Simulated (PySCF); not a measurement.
Gas-phase reaction: 2 C2H5OH + C4H10 (n-butane) ⇌ CH3COOH + 6 CH3

Energies from PySCF, thermal terms from the rigid-rotor harmonic-oscillator model, ideal gas at 1 bar. 'Table' is the NASA 1993 thermochemical table (part measured, part estimated). † marks an energy on the PBE0/def2-TZVP geometry and frequencies; other levels use their own. 6-31G* has spherical d functions here. Open shells (unrestricted): CH3 (multiplicity 2); the rest are closed-shell singlets. B3LYP is the form with VWN-RPA correlation.

Levels: a) PBE/def2-TZVP†; b) HF/def2-TZVP†; c) M06-2X/def2-TZVP†; d) B3LYP/6-31G*; e) r2SCAN/def2-TZVP†.

Question: Order the levels by the distance of their ΔH°(298 K) from the table for this reaction, closest first.

Answer: c (+8 kJ), a (-30 kJ), d (-58 kJ), e (-126 kJ), b (-438 kJ)

The table gives 1045 kJ. The order holds for this reaction alone, and for the 1993 entries, some of which have been revised since.
